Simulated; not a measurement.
Ideal-gas functions of `N#COC(O)O` at 400 K and 1 bar, from a frequency run at PBE0-D4/def2-TZVP.

Molar mass 89.05 g/mol, point group C1 (symmetry number 1), electronic degeneracy 1, moments of inertia 52.695, 201.818, 242.767 u Å². Harmonic wavenumbers (cm⁻¹, unscaled): 74, 151, 331, 388, 447, 483, 551, 608, 672, 799, 1070, 1170, 1204, 1243, 1346, 1419, 1483, 2369, 3104, 3803, 3807.

Use S(trans) = R[1.5 ln M + 2.5 ln T − 1.1517]; rotational temperatures θ = 24.2544 K / I; S(rot) = R[ln(√π/σ · √(T³/θAθBθC)) + 1.5]; for each mode x = 1.438777 ν̃/T, S = R[x/(eˣ − 1) − ln(1 − e⁻ˣ)] and H = RT x/(eˣ − 1); 1 cm⁻¹ = 0.0119627 kJ/mol; R = 8.31446 J/(mol·K).

By hand: the entropy, in J/(mol·K).

Translation 171.0. Rotation: θ = 0.4603, 0.1202, 0.0999 K, giving 113.6. Vibration, mode by mode: 19.34, 13.49, 7.34, 6.19, 5.21, 4.69, 3.87, 3.29, 2.74, 1.91, 0.88, 0.65, 0.59, 0.53, 0.39, 0.31, 0.26, 0.02, 0.00, 0.00, 0.00, in all 71.7. Electronic 0.0. Sum 356.3 J/(mol·K).

By hand: H − E and G − E in kJ/mol, counted from the electronic energy.

Zero-point energy ½ × 26522 × 0.0119627 = 158.6; thermal vibration 15.7; translation, rotation and pV give 4 RT = 13.3. H − E = 187.6 kJ/mol, and G − E = 187.6 − 400 × 356.3/1000 = 45.1 kJ/mol.

Vibration gives 20 % of the entropy, 19.3 J/(mol·K) of it from the mode under 150 cm⁻¹: soft modes count most, and the harmonic formula is weakest for them. The sum counts one conformer and one mirror image; others add a mixing term.

Wall times of runs on this molecule (9 atoms): PBE0-D4/def2-TZVP relaxation, 19 s; PBE0-D4/def2-TZVP vibrational analysis, 86 s. They ran on 4 threads (processor not recorded). The program was a development build.
